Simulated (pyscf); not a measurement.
Single points on ωB97X-D3(BJ)/def2-SVP structures (PySCF, gas phase).

Problem. Estimate the classical barrier height and the reaction energy of H₂N–Ga [singlet] + H₂ → H₂N–GaH₂ at ωB97M-D3(BJ)/def2-TZVP. The step runs on the singlet surface, breaks H–H and forms Ga–H, Ga–H; take the separated reactants as zero.

Solution. ΔE‡ = 58.4 kcal/mol, ΔE = -12.6 kcal/mol. Zero-point energy shifts the barrier by +1.3 kcal/mol. It is an insertion, with an imaginary mode of 1507i cm⁻¹. The same reactants have a lower exit, to GaH [singlet] + NH₃ (barrier +28.6 kcal/mol at ωB97M-D3(BJ)/def2-TZVP, against +58.4 kcal/mol here). This is the saddle that the search found; another between the same sides may lie lower. Elements up to Kr have no core potential and no relativistic terms here.
